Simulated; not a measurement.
Results of rVV10 (PAW) for wurtzite ZnSe (metastable phase).

Numerical settings: plane-wave cutoff 520 eV, 12×12×6 k mesh (along the axes of the cell as run), Fermi–Dirac smearing 0.01 eV, scalar-relativistic PAW data made under PBE.

On both sides of the equilibrium volume: at 23.320 Å³/atom the pressure is 1.21 GPa and the direct gap at Γ 0.958 eV; at 24.271 Å³/atom they are -1.07 GPa and 0.795 eV. The fitted bulk modulus is 56.8 GPa.

### Question
Work out the volume deformation potential of this gap and its pressure coefficient, in two ways.

### Answer
a_V = dE_g/d ln V = (0.795 − 0.958)/ln(24.271/23.320) = -4.08 eV. Since dP = −B d ln V, dE_g/dP = −a_V/B = 72 meV/GPa. Straight from the pressures: (0.958 − 0.795)/(1.21 − (-1.07)) = 71 meV/GPa. At this level and over this range the gap at Γ widens under pressure.

Spin–orbit coupling is not included.

Note: the volume lies 6 % above that of the published cell; the bulk modulus comes from volumes at which shape and atoms were relaxed.
